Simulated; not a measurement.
**Question.** Name a neutral molecule of C, F and H with HOMO–LUMO gap (B3LYP/def2-TZVPP) between 7.20 and 7.50 eV and LUMO energy (ωB97M-V/def2-TZVPP) between 2.50 and 2.80 eV (PBE0-D4/def2-TZVP geometry).

**Answer.** `CC1=C(F)CC1` (7.24 eV, 2.76 eV); `CC1C=C1F` (7.27 eV, 2.63 eV); `CC1=C(F)C1` (7.37 eV, 2.64 eV); `CC1(C)C=C1F` (7.28 eV, 2.56 eV). Other molecules can fit too; these were computed, each in one conformer that needn't be the lowest.

B3LYP here is the variant with VWN-RPA as its local correlation; programs differ in this.

Wall times of runs on species here: PBE0-D4/def2-TZVP vibrational analysis (3 runs), 2 to 3.1 min each. They ran on 2 to 4 threads of Arm Neoverse V1 (where recorded). Some shared hosts; development build.
